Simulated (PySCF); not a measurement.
# H3NO: edits of the settings, part 2 of 2

PySCF 2.14.0; each run moves one setting of the base script, with the edits that it forces. The steps go on from the part before.

## Step 4: Lengths in bohr

Edit 2 changes length unit: angstrom → bohr.

Input file input.py:

```python
from pyscf import gto, scf, mcscf

mol = gto.M(
    atom='N 0 0.4982 0.3525; O 0 -0.5938 -0.4201; H 0.8218 0.5599 0.9774; H -0.8218 0.5599 0.9774; H 0 1.382 -0.1845',
    basis='ano-rcc-vdzp',
    charge=0,
    spin=0,
    unit='bohr',
    symmetry=True,
    verbose=4,
)
mf = scf.RHF(mol)
mf = mf.sfx2c1e()
mf.kernel()
mc = mcscf.CASSCF(mf, 2, 2)
mc.kernel()
mc.analyze()
mf.dip_moment()
print('orbital energies (hartree):', mf.mo_energy[..., max(0, mol.nelec[1]-3):mol.nelec[0]+3].round(4))
```

Run with:

```bash
> OMP_NUM_THREADS=1 python input.py
```

The program printed:

```text
[... 8 set-up lines left out, the same as in an earlier log ...]
[INPUT] Mole.unit = bohr
[... 1 set-up line left out, the same as in an earlier log ...]
[INPUT]  1 N      0.000000000000   0.263636086480   0.186534966849 AA    0.000000000000   0.498200000000   0.352500000000 Bohr   0.0
[INPUT]  2 O      0.000000000000  -0.314225427844  -0.222307346307 AA    0.000000000000  -0.593800000000  -0.420100000000 Bohr   0.0
[INPUT]  3 H      0.434877831934   0.296286320394   0.517217805953 AA    0.821800000000   0.559900000000   0.977400000000 Bohr   0.0
[INPUT]  4 H     -0.434877831934   0.296286320394   0.517217805953 AA   -0.821800000000   0.559900000000   0.977400000000 Bohr   0.0
[INPUT]  5 H      0.000000000000   0.731322905491  -0.097633195415 AA    0.000000000000   1.382000000000  -0.184500000000 Bohr   0.0
[... 1 set-up line left out, the same as in an earlier log ...]
nuclear repulsion = 76.0556977226617
[... 1 set-up line left out, the same as in an earlier log ...]
symmetry origin: [0.         0.06882222 0.04872222]
symmetry axis x: [0.         0.81633384 0.57758035]
[... 2 set-up lines left out, the same as in an earlier log ...]
num. orbitals of irrep A' = 29
num. orbitals of irrep A" = 14
number of shells = 12
number of NR pGTOs = 182
number of NR cGTOs = 43
basis = ano-rcc-vdzp
[... 2 set-up lines left out, the same as in an earlier log ...]
******** <class 'pyscf.x2c.sfx2c1e.sfX2C1eSymAdaptedRHF'> ********
method = sfX2C1eSymAdaptedRHF
[... 13 set-up lines left out, the same as in an earlier log ...]
******** <class 'pyscf.x2c.sfx2c1e.SpinFreeX2CHelper'> ********
approx = 1e
xuncontract = 1
[... 4 set-up lines left out, the same as in an earlier log ...]
init E= -135.214449906596
HOMO (A") = -0.342805624990247  LUMO (A') = 0.0440695419159187  gap/eV = 10.52741
cycle= 1 E= -127.0509624028  delta_E= 8.16  |g|= 0.939  |ddm|= 6.28
HOMO (A") = -0.143571315248127  LUMO (A') = 0.0788898827591318  gap/eV = 6.05348
cycle= 2 E= -127.170627277656  delta_E= -0.12  |g|= 0.512  |ddm|= 4.85
HOMO (A") = -0.300186239421216  LUMO (A') = 0.0746109872196676  gap/eV = 10.19875
cycle= 3 E= -127.208153485884  delta_E= -0.0375  |g|= 0.049  |ddm|= 1.52
HOMO (A") = -0.297876405614312  LUMO (A') = 0.0754077136209457  gap/eV = 10.15758
cycle= 4 E= -127.208893278015  delta_E= -0.00074  |g|= 0.00696  |ddm|= 0.314
HOMO (A") = -0.298130647150332  LUMO (A') = 0.0752063823598235  gap/eV = 10.15902
cycle= 5 E= -127.208923195439  delta_E= -2.99e-05  |g|= 0.00193  |ddm|=  0.1
HOMO (A") = -0.298288068342531  LUMO (A') = 0.0752604582558636  gap/eV = 10.16477
cycle= 6 E= -127.208927270381  delta_E= -4.07e-06  |g|= 0.000501  |ddm|= 0.0574
HOMO (A") = -0.298328046570943  LUMO (A') = 0.0752672925404649  gap/eV = 10.16605
cycle= 7 E= -127.208927515307  delta_E= -2.45e-07  |g|= 0.000127  |ddm|= 0.0155
HOMO (A") = -0.298325266391562  LUMO (A') = 0.0752727220607419  gap/eV = 10.16612
cycle= 8 E= -127.20892753408  delta_E= -1.88e-08  |g|= 2.63e-05  |ddm|= 0.00493
HOMO (A") = -0.298328511066383  LUMO (A') = 0.0752722636919376  gap/eV = 10.16619
cycle= 9 E= -127.20892753465  delta_E= -5.7e-10  |g|= 3.89e-06  |ddm|= 0.000606
HOMO (A") = -0.298328404697247  LUMO (A') = 0.075272445982522  gap/eV = 10.16620
Extra cycle  E= -127.208927534658  delta_E= -7.9e-12  |g|= 1.52e-06  |ddm|= 1.63e-05
converged SCF energy = -127.208927534658

******** <class 'pyscf.mcscf.mc1step_symm.SymAdaptedCASSCF'> ********
CAS (1e+1e, 2o), ncore = 8, nvir = 33
max_cycle_macro = 50
max_cycle_micro = 4
conv_tol = 1e-07
conv_tol_grad = None
orbital rotation max_stepsize = 0.02
orbital rotation threshold for CI restart = 0.01
augmented hessian ah_max_cycle = 30
augmented hessian ah_conv_tol = 1e-12
augmented hessian ah_linear dependence = 1e-14
augmented hessian ah_level shift = 1e-08
augmented hessian ah_start_tol = 2.5
augmented hessian ah_start_cycle = 3
augmented hessian ah_grad_trust_region = 3
kf_trust_region = 3
kf_interval = 4
ci_response_space = 4
ci_grad_trust_region = 3
with_dep4 0
natorb = False
canonicalization = True
sorting_mo_energy = False
ao2mo_level = 2
internal_rotation = False
******** <class 'pyscf.fci.direct_spin1_symm.FCISolver'> ********
max. cycles = 50
conv_tol = 1e-08
davidson only = False
linear dependence = 1e-12
level shift = 0.001
max iter space = 12
nroots = 1
pspace_size = 400
spin = None
CI wfn symmetry = None
Symmetries of active orbitals: A" A'
Active space CI wfn symmetry = A'
CASCI E = -127.208941001642  S^2 = 0.0000000
Set conv_tol_grad to 0.000316228
macro iter   1 (  6 JK    1 micro), CASSCF E = -127.208958558666  dE = -1.75570234e-05  S^2 = 0.0000000
               |grad[o]|=0.00011  |grad[c]|=0.00156  |ddm|=7.37e-05  |maxRot[o]|=0.0797
macro iter   2 ( 21 JK    4 micro), CASSCF E = -127.209445069851  dE = -4.86511185e-04  S^2 = 0.0000000
               |grad[o]|=0.000204  |grad[c]|=0.00438  |ddm|=0.000674  |maxRot[o]|= 0.25
macro iter   3 ( 21 JK    4 micro), CASSCF E = -127.210828086787  dE = -1.38301694e-03  S^2 = 0.0000000
               |grad[o]|=0.00186  |grad[c]|=0.00113  |ddm|=0.000724  |maxRot[o]|=0.245
macro iter   4 ( 21 JK    4 micro), CASSCF E = -127.212660117464  dE = -1.83203068e-03  S^2 = 0.0000000
               |grad[o]|=0.00311  |grad[c]|=0.00406  |ddm|=0.000412  |maxRot[o]|=0.223
macro iter   5 ( 21 JK    4 micro), CASSCF E = -127.213949781206  dE = -1.28966374e-03  S^2 = 0.0000000
               |grad[o]|=0.00371  |grad[c]|=0.00254  |ddm|=0.000248  |maxRot[o]|=0.218
macro iter   6 ( 18 JK    4 micro), CASSCF E = -127.214061193890  dE = -1.11412684e-04  S^2 = 0.0000000
               |grad[o]|=0.00332  |grad[c]|=0.00817  |ddm|=7.44e-05  |maxRot[o]|=0.0623
macro iter   7 ( 16 JK    4 micro), CASSCF E = -127.214139373002  dE = -7.81791117e-05  S^2 = 0.0000000
               |grad[o]|=0.00449  |grad[c]|=0.00702  |ddm|=7.51e-06  |maxRot[o]|=0.0305
macro iter   8 ( 15 JK    4 micro), CASSCF E = -127.214217347819  dE = -7.79748170e-05  S^2 = 0.0000000
               |grad[o]|=0.00394  |grad[c]|=0.00646  |ddm|=4.56e-05  |maxRot[o]|=0.0459
macro iter   9 (  9 JK    2 micro), CASSCF E = -127.214249851426  dE = -3.25036071e-05  S^2 = 0.0000000
               |grad[o]|=0.00313  |grad[c]|=0.00235  |ddm|=4.41e-05  |maxRot[o]|=0.0513
macro iter  10 (  6 JK    2 micro), CASSCF E = -127.214250047547  dE = -1.96121732e-07  S^2 = 0.0000000
               |grad[o]|=0.000727  |grad[c]|=1.86e-06  |ddm|=1.94e-07  |maxRot[o]|=0.000235
macro iter  11 (  1 JK    1 micro), CASSCF E = -127.214250047547  dE =  0.00000000e+00  S^2 = 0.0000000
               |grad[o]|=9.56e-06  |grad[c]|=6.05e-10  |ddm|=    0  |maxRot[o]|=    0
1-step CASSCF converged in  11 macro (155 JK  34 micro) steps
CASSCF canonicalization
Density matrix diagonal elements [1.99749532 0.00250468]
CASSCF energy = -127.214250047547
CASCI E = -127.214250047547  E(CI) = -1.84131115889157  S^2 = 0.0000000
Natural occ [1.99749532 0.00250468]
Natural orbital (expansion on meta-Lowdin AOs) in CAS space
               #1        #2
0 N 1s           0.00000   0.00144
0 N 2s          -0.00000  -0.14810
0 N 3s          -0.00000   0.00779
0 N 2px          0.11606   0.00000
0 N 2py         -0.00000   0.20143
0 N 2pz          0.00000   0.06021
0 N 3px         -0.06621   0.00000
0 N 3py         -0.00000  -0.02139
0 N 3pz          0.00000  -0.01865
0 N 3dxy        -0.08167  -0.00000
0 N 3dyz        -0.00000   0.02863
0 N 3dz^2        0.00000  -0.09792
0 N 3dxz        -0.01528   0.00000
0 N 3dx2-y2     -0.00000   0.13987
1 O 1s           0.00000  -0.00005
1 O 2s           0.00000   0.27392
1 O 3s           0.00000  -0.04090
1 O 2px          0.94767  -0.00000
1 O 2py          0.00000   0.15322
1 O 2pz          0.00000   0.13605
1 O 3px          0.02685  -0.00000
1 O 3py          0.00000   0.08773
1 O 3pz         -0.00000   0.04904
1 O 3dxy         0.03508  -0.00000
1 O 3dyz         0.00000   0.07061
1 O 3dz^2       -0.00000  -0.45497
1 O 3dxz         0.01951  -0.00000
1 O 3dx2-y2     -0.00000   0.73726
2 H 1s          -0.18253  -0.02303
2 H 2s          -0.04244  -0.02338
2 H 2px         -0.02099  -0.00845
2 H 2py         -0.02858  -0.02727
2 H 2pz         -0.00313  -0.02755
3 H 1s           0.18253  -0.02303
3 H 2s           0.04244  -0.02338
3 H 2px         -0.02099   0.00845
3 H 2py          0.02858  -0.02727
3 H 2pz          0.00313  -0.02755
4 H 1s          -0.00000  -0.11295
4 H 2s          -0.00000  -0.00620
4 H 2px         -0.04543  -0.00000
4 H 2py          0.00000   0.02407
4 H 2pz         -0.00000  -0.00443
<mo_coeff-mcscf|mo_coeff-hf>  1      1        1.00000000
<mo_coeff-mcscf|mo_coeff-hf>  2      2        1.00000000
<mo_coeff-mcscf|mo_coeff-hf>  3      3        0.99999945
<mo_coeff-mcscf|mo_coeff-hf>  4      4        0.99999971
<mo_coeff-mcscf|mo_coeff-hf>  5      5        0.99999997
<mo_coeff-mcscf|mo_coeff-hf>  6      6        0.88086270
<mo_coeff-mcscf|mo_coeff-hf>  6      9       -0.47337147
<mo_coeff-mcscf|mo_coeff-hf>  7      7        0.99999844
<mo_coeff-mcscf|mo_coeff-hf>  8      8        0.99999994
<mo_coeff-mcscf|mo_coeff-hf>  9      6        0.47337154
<mo_coeff-mcscf|mo_coeff-hf>  9      9        0.88086021
<mo_coeff-mcscf|mo_coeff-hf>  10     26      -0.68124935
<mo_coeff-mcscf|mo_coeff-hf>  11     10       0.99551749
<mo_coeff-mcscf|mo_coeff-hf>  12     12       0.99999986
<mo_coeff-mcscf|mo_coeff-hf>  13     11       0.99930349
<mo_coeff-mcscf|mo_coeff-hf>  14     13       0.92553923
<mo_coeff-mcscf|mo_coeff-hf>  15     15       0.99999970
<mo_coeff-mcscf|mo_coeff-hf>  16     14       0.95645792
<mo_coeff-mcscf|mo_coeff-hf>  17     16       0.91869789
<mo_coeff-mcscf|mo_coeff-hf>  18     18       0.99999865
<mo_coeff-mcscf|mo_coeff-hf>  19     17       0.86545707
<mo_coeff-mcscf|mo_coeff-hf>  20     20       0.99999934
<mo_coeff-mcscf|mo_coeff-hf>  21     19       0.92577353
<mo_coeff-mcscf|mo_coeff-hf>  22     21       0.83486371
<mo_coeff-mcscf|mo_coeff-hf>  23     23       0.99999981
<mo_coeff-mcscf|mo_coeff-hf>  24     22      -0.41421761
<mo_coeff-mcscf|mo_coeff-hf>  24     24       0.91017058
<mo_coeff-mcscf|mo_coeff-hf>  25     25       0.99999998
<mo_coeff-mcscf|mo_coeff-hf>  26     22       0.79456512
<mo_coeff-mcscf|mo_coeff-hf>  26     26       0.44059047
<mo_coeff-mcscf|mo_coeff-hf>  27     27       0.99999999
<mo_coeff-mcscf|mo_coeff-hf>  28     28       0.99041452
<mo_coeff-mcscf|mo_coeff-hf>  29     29       0.95828373
<mo_coeff-mcscf|mo_coeff-hf>  30     30       0.87900582
<mo_coeff-mcscf|mo_coeff-hf>  31     31       0.99999999
<mo_coeff-mcscf|mo_coeff-hf>  32     32       0.99854233
<mo_coeff-mcscf|mo_coeff-hf>  33     33       0.99999998
<mo_coeff-mcscf|mo_coeff-hf>  34     34       0.96008215
<mo_coeff-mcscf|mo_coeff-hf>  35     35       0.96904991
<mo_coeff-mcscf|mo_coeff-hf>  36     36       0.99999998
<mo_coeff-mcscf|mo_coeff-hf>  37     37       0.98498143
<mo_coeff-mcscf|mo_coeff-hf>  38     38       0.99998671
<mo_coeff-mcscf|mo_coeff-hf>  39     39       0.99999996
<mo_coeff-mcscf|mo_coeff-hf>  40     40       0.99877389
<mo_coeff-mcscf|mo_coeff-hf>  41     41       1.00000000
<mo_coeff-mcscf|mo_coeff-hf>  42     42       0.99786807
<mo_coeff-mcscf|mo_coeff-hf>  43     43       0.99999528
** Largest CI components **
  [alpha occ-orbitals] [beta occ-orbitals]            CI coefficient
  [0]                  [0]                             0.999373633986
 ** Mulliken pop on meta-lowdin orthogonal AOs  **
 ** Mulliken pop  **
pop of  0 N 1s            1.99990
pop of  0 N 2s            0.96308
pop of  0 N 3s            0.03501
pop of  0 N 2px           1.45173
pop of  0 N 2py           1.33091
pop of  0 N 2pz           1.39074
pop of  0 N 3px           0.07871
pop of  0 N 3py           0.05346
pop of  0 N 3pz           0.06606
pop of  0 N 3dxy          0.01363
pop of  0 N 3dyz          0.01389
pop of  0 N 3dz^2         0.01377
pop of  0 N 3dxz          0.01346
pop of  0 N 3dx2-y2       0.01374
pop of  1 O 1s            1.99997
pop of  1 O 2s            1.21797
pop of  1 O 3s            0.01333
pop of  1 O 2px           1.79415
pop of  1 O 2py           1.69760
pop of  1 O 2pz           1.74614
pop of  1 O 3px           0.05534
pop of  1 O 3py           0.02653
pop of  1 O 3pz           0.04114
pop of  1 O 3dxy          0.00280
pop of  1 O 3dyz          0.02896
pop of  1 O 3dz^2         0.00328
pop of  1 O 3dxz          0.00216
pop of  1 O 3dx2-y2       0.01690
pop of  2 H 1s            0.60296
pop of  2 H 2s            0.00721
pop of  2 H 2px           0.00714
pop of  2 H 2py           0.01291
pop of  2 H 2pz           0.00802
pop of  3 H 1s            0.60296
pop of  3 H 2s            0.00721
pop of  3 H 2px           0.00714
pop of  3 H 2py           0.01291
pop of  3 H 2pz           0.00802
pop of  4 H 1s            0.60375
pop of  4 H 2s            0.00731
pop of  4 H 2px           0.00899
pop of  4 H 2py           0.00705
pop of  4 H 2pz           0.01208
 ** Mulliken atomic charges  **
charge of    0N =     -0.43809
charge of    1O =     -0.64626
charge of    2H =      0.36176
charge of    3H =      0.36176
charge of    4H =      0.36082
Mulliken spin population analysis on meta-Lowdin AOs:
 ** Mulliken pop on meta-lowdin orthogonal AOs  **
 ** Mulliken pop  **
pop of  0 N 1s            0.00000
pop of  0 N 2s            0.00000
pop of  0 N 3s            0.00000
pop of  0 N 2px           0.00000
pop of  0 N 2py           0.00000
pop of  0 N 2pz           0.00000
pop of  0 N 3px           0.00000
pop of  0 N 3py           0.00000
pop of  0 N 3pz           0.00000
pop of  0 N 3dxy          0.00000
pop of  0 N 3dyz          0.00000
pop of  0 N 3dz^2         0.00000
pop of  0 N 3dxz          0.00000
pop of  0 N 3dx2-y2       0.00000
pop of  1 O 1s            0.00000
pop of  1 O 2s            0.00000
pop of  1 O 3s            0.00000
pop of  1 O 2px           0.00000
pop of  1 O 2py           0.00000
pop of  1 O 2pz           0.00000
pop of  1 O 3px           0.00000
pop of  1 O 3py           0.00000
pop of  1 O 3pz           0.00000
pop of  1 O 3dxy          0.00000
pop of  1 O 3dyz          0.00000
pop of  1 O 3dz^2         0.00000
pop of  1 O 3dxz          0.00000
pop of  1 O 3dx2-y2       0.00000
pop of  2 H 1s            0.00000
pop of  2 H 2s            0.00000
pop of  2 H 2px           0.00000
pop of  2 H 2py           0.00000
pop of  2 H 2pz           0.00000
pop of  3 H 1s            0.00000
pop of  3 H 2s            0.00000
pop of  3 H 2px           0.00000
pop of  3 H 2py           0.00000
pop of  3 H 2pz           0.00000
pop of  4 H 1s            0.00000
pop of  4 H 2s            0.00000
pop of  4 H 2px           0.00000
pop of  4 H 2py           0.00000
pop of  4 H 2pz           0.00000
 ** Mulliken atomic charges  **
charge of    0N =      7.00000
charge of    1O =      8.00000
charge of    2H =      1.00000
charge of    3H =      1.00000
charge of    4H =      1.00000
spop of 0 N 1s          0.00000
spop of 0 N 2s          0.00000
spop of 0 N 3s          0.00000
spop of 0 N 2px         0.00000
spop of 0 N 2py         0.00000
spop of 0 N 2pz         0.00000
spop of 0 N 3px         0.00000
spop of 0 N 3py         0.00000
spop of 0 N 3pz         0.00000
spop of 0 N 3dxy        0.00000
spop of 0 N 3dyz        0.00000
spop of 0 N 3dz^2       0.00000
spop of 0 N 3dxz        0.00000
spop of 0 N 3dx2-y2     0.00000
spop of 1 O 1s          0.00000
spop of 1 O 2s          0.00000
spop of 1 O 3s          0.00000
spop of 1 O 2px         0.00000
spop of 1 O 2py         0.00000
spop of 1 O 2pz         0.00000
spop of 1 O 3px         0.00000
spop of 1 O 3py         0.00000
spop of 1 O 3pz         0.00000
spop of 1 O 3dxy        0.00000
spop of 1 O 3dyz        0.00000
spop of 1 O 3dz^2       0.00000
spop of 1 O 3dxz        0.00000
spop of 1 O 3dx2-y2     0.00000
spop of 2 H 1s          0.00000
spop of 2 H 2s          0.00000
spop of 2 H 2px         0.00000
spop of 2 H 2py         0.00000
spop of 2 H 2pz         0.00000
spop of 3 H 1s          0.00000
spop of 3 H 2s          0.00000
spop of 3 H 2px         0.00000
spop of 3 H 2py         0.00000
spop of 3 H 2pz         0.00000
spop of 4 H 1s          0.00000
spop of 4 H 2s          0.00000
spop of 4 H 2px         0.00000
spop of 4 H 2py         0.00000
spop of 4 H 2pz         0.00000
Mulliken atomic spins:
spin of  0N =      0.00000
spin of  1O =      0.00000
spin of  2H =      0.00000
spin of  3H =      0.00000
spin of  4H =      0.00000
Dipole moment(X, Y, Z, Debye): -0.00000,  2.48190,  1.75593
orbital energies (hartree): [-0.714  -0.2983 -0.2983  0.0753  0.1501  0.1501]
```

It took 8.9 s on 1 thread of Arm Neoverse N1, shared host.

The length unit (bohr) was meant as a poor choice, so the numbers below may not describe H3NO as the base run means it. This run: E(SCF) = -127.208928 Eh, 9 cycles, E(CAS) − E(SCF) = -0.00532 Eh, μ = 3.04 D (of the SCF density).

Natural occupations of the active orbitals: 2.00, 0.00. All lie within 0.1 of a whole number.

## Step 5: Side by side

The summary covers parts 1 to 2.

| run | E(SCF) (hartree) | from base (eV) | cycles | gap (eV) | SCF dipole (D) | after the SCF |
| --- | --- | --- | --- | --- | --- | --- |
| base | -131.080706 | 0 | 9 | 12.16 | 5.67 | CASSCF correlation -0.025 eV |
| sto-3g (X2C off) | -129.145888 | not comparable | 8 | 19.32 | 4.73 | CASSCF correlation -0.099 eV |
| lengths in bohr (poor choice) | -127.208928 | not comparable | 9 | 10.17 | 3.04 | CASSCF correlation -0.145 eV |

Distance from each run's final energy (log10 hartree) by cycle:

| run | cycle 1 | cycle 2 | cycle 3 | cycle 5 | cycle 8 | cycle 12 |
| --- | --- | --- | --- | --- | --- | --- |
| base | -0.8 | -1.1 | -2.9 | -4.5 | -9.2 | done |
| sto-3g (X2C off) | -0.7 | -1.7 | -2.6 | -6.6 | < -11 | done |
| lengths in bohr (poor choice) | -0.8 | -1.4 | -3.1 | -5.4 | -9.2 | done |

Rows marked «poor choice» come from settings spoiled on purpose.
